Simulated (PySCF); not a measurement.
Species: 1-pentyne, C5H8.
Structure used (GFN2-xTB), in Å, numbered top down from 1:
```
atom  x, y, z in Å
C1     2.9771    0.0422   -0.3504
C2     1.8114   -0.2177   -0.4207
C3     0.3950   -0.5123   -0.4886
C4    -0.4186    0.4235    0.4121
C5    -1.9067    0.1063    0.3362
H6     4.0017    0.2595   -0.2974
H7     0.0606   -0.4082   -1.5255
H8     0.2341   -1.5507   -0.1827
H9    -0.0716    0.3212    1.4429
H10   -0.2452    1.4574    0.1050
H11   -2.0970   -0.9173    0.6533
H12   -2.4733    0.7744    0.9806
H13   -2.2720    0.2222   -0.6825
```

Computed with B3LYP/def2-SVPD in PySCF (dipole) on a GFN2-xTB geometry, gas phase.

Masses are those of the commonest isotopes; rigid-rotor values at the optimised geometry. The values belong to one conformer with, in the numbering `[CH:1]#[C:2][CH2:3][CH2:4][CH3:5]`, C2–C3–C4–C5 180°.

Problem. Give the principal moments of inertia and the rotational constants in MHz.

Solution. Ia = 21.61, Ib = 222.23, Ic = 234.40 u·Å²; 505379 MHz·u·Å²/I gives A = 23390, B = 2274, C = 2156 MHz.

Problem. What kind of rotor is it?

Solution. A near-prolate asymmetric top; Ray's κ = -0.989.

Problem. Is it planar, by Δ = Ic − Ia − Ib?

Solution. Not planar: Δ = Ic − Ia − Ib = -9.44 u·Å². For a rigid frame Δ = −2 Σ m c², so Σ m c² = 4.72 u·Å² lies off the ab plane, practically all of it from hydrogen. The atom farthest from that plane is 0.89 Å away.

Problem. Give the other two planar moments, Paa and Pbb, and the rms extents of the mass along the axes.

Solution. Paa = Σ m a² = (Ib + Ic − Ia)/2 = 217.51 and Pbb = Σ m b² = (Ia + Ic − Ib)/2 = 16.89 u·Å². With the mass M = 68.06 u, the rms extents √(P/M) along a, b and c are 1.79, 0.50, 0.26 Å.

Problem. Where do the levels up to J = 4 lie, in K?

Solution. Above 0(0,0), as E/k:
J = 1: 1(0,1) 0.213, 1(1,1) 1.226, 1(1,0) 1.232
J = 2: 2(0,2) 0.638, 2(1,2) 1.646, 2(1,1) 1.663, 2(2,1) 4.703, 2(2,0) 4.703
J = 3: 3(0,3) 1.276, 3(1,3) 2.275, 3(1,2) 2.309, 3(2,2) 5.341, 3(2,1) 5.341, 3(3,1) 10.422, 3(3,0) 10.422
J = 4: 4(0,4) 2.126, 4(1,4) 3.114, 4(1,3) 3.171, 4(2,3) 6.191, 4(2,2) 6.191, 4(3,2) 11.272, 4(3,1) 11.272, 4(4,1) 18.386, 4(4,0) 18.386

Problem. Which types of transition are allowed, and where do some lines up to J = 3 fall?

Solution. The dipole components are |μa| = 0.86 D, |μb| = 0.10 D, |μc| = 0.00 D; the mirror of this Cs structure is the ab plane, so μc vanishes by symmetry and there are no c-type lines. The squared components, which scale the intensities, stand as 1.00 : 0.01 (a : b). Some lines, for components of 0.1 D or more:

| type | branch | J(Ka,Kc) | MHz | lower level (cm⁻¹) |
| --- | --- | --- | --- | --- |
| a | Q | 2(1,1) ← 2(1,2) | 354 | 1.144 |
| a | Q | 3(1,2) ← 3(1,3) | 708 | 1.581 |
| a | R | 1(0,1) ← 0(0,0) | 4430 | 0.000 |
| a | R | 2(1,2) ← 1(1,1) | 8742 | 0.852 |
| a | R | 2(0,2) ← 1(0,1) | 8860 | 0.148 |
| a | R | 2(1,1) ← 1(1,0) | 8978 | 0.856 |
| a | R | 3(1,3) ← 2(1,2) | 13113 | 1.144 |
| a | R | 3(0,3) ← 2(0,2) | 13288 | 0.443 |
| a | R | 3(2,2) ← 2(2,1) | 13290 | 3.269 |
| a | R | 3(2,1) ← 2(2,0) | 13292 | 3.269 |
| a | R | 3(1,2) ← 2(1,1) | 13467 | 1.156 |

Problem. Estimate the classical rotational partition function at 25 K, 100 K and 500 K.

Solution. Point group Cs, symmetry number σ = 1; q = (√π/σ)·√((kT/h)³/(ABC)), k/h = 20836.6 MHz/K: 1970 at 25 K, 15700 at 100 K, 176000 at 500 K.

No GFN2-xTB frequencies stand behind this structure, so it isn't proved a minimum. Zero-point vibration and centrifugal distortion are left out. A rigid rotor knows nothing of internal rotation, which can split or shift real lines.

The TDDFT B3LYP/def2-SVPD run behind this (13 atoms in its input) took 12 s of wall time on one thread (processor not recorded).
